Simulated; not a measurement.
Spectroscopic constants of CCl, multiplicity 2 (the spin of the measured ground state).

```tsv
level	bond energy D_e (kcal/mol)
SVWN5/def2-TZVPP	125.95
PBE/def2-TZVPP	109.69
r2SCAN/def2-TZVPP	101.34
B97M-V/def2-TZVPP	101.07
B3LYP/def2-TZVPP	97.28
PBE0/def2-TZVPP	101.31
BHLYP/def2-TZVPP	87.75
CAM-B3LYP/def2-TZVPP	95.81
wB97X-V/def2-TZVPP	98.20
wB97M-V/def2-TZVPP	99.03
B2PLYP/def2-TZVPP	96.15
CCSD/def2-TZVPP	86.95
CCSD/def2-QZVPP	89.38
CCSD(T)/def2-TZVPP	92.17
CCSD(T)/def2-QZVPP	94.86
```

The rows run from 86.95 (CCSD/def2-TZVPP) to 125.95 kcal/mol (SVWN5/def2-TZVPP). From def2-TZVPP to def2-QZVPP CCSD(T) changes by 2.69. The 11 functionals in def2-TZVPP without D3 or D4 span 38.20, from BHLYP to SVWN5.

D_e counts from the fitted minimum to each atom's lowest state at the same level, without counterpoise.

Cores are frozen in the correlated methods.

The values were computed with an electronic-structure code (Gaussian basis) for Hartree–Fock, density functionals and correlated methods.

The program is a quantum-chemistry and plane-wave code.
